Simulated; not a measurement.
Species: sodium atom, Na (charge 0, doublet).

Property: electron affinity (to the singlet state of charge -1; a negative value means that the extra electron is unbound and the number depends on the basis; each state is the SCF solution reached for its spin; for the singlet the Hartree-Fock reference is unstable and T1 is 0.035), in eV. Valence correlation only, unless marked. UHF or UKS for open shells. No spin-orbit coupling. Non-relativistic. Anions need diffuse functions: def2-D sets add few. CBS marks a two-point X^-3 extrapolation of the correlation energy; Hartree-Fock from the larger set. [CCSD(T)-MP2]/basis is that difference in the basis named.

```csv
level,program,electron affinity (eV)
HF/def2-SVPD,unnamed code,-0.33
HF/def2-TZVPPD,unnamed code,-0.20
BHLYP/def2-TZVPD,unnamed code,0.38
B2PLYP/def2-TZVPD,unnamed code,0.38
RI-MP2/def2-TZVPPD,unnamed code,0.21
CCSD/def2-TZVPPD,unnamed code,0.49
CCSD/def2-QZVPPD,unnamed code,0.52
"RI-MP2/CBS(def2-TZVPPD,def2-QZVPPD)+[CCSD(T)-MP2]/def2-SVPD",unnamed code,0.60
"RI-MP2/CBS(def2-TZVPPD,def2-QZVPPD)+[CCSD(T)-MP2]/def2-TZVPPD",unnamed code,0.56
```

The program is an electronic-structure code.
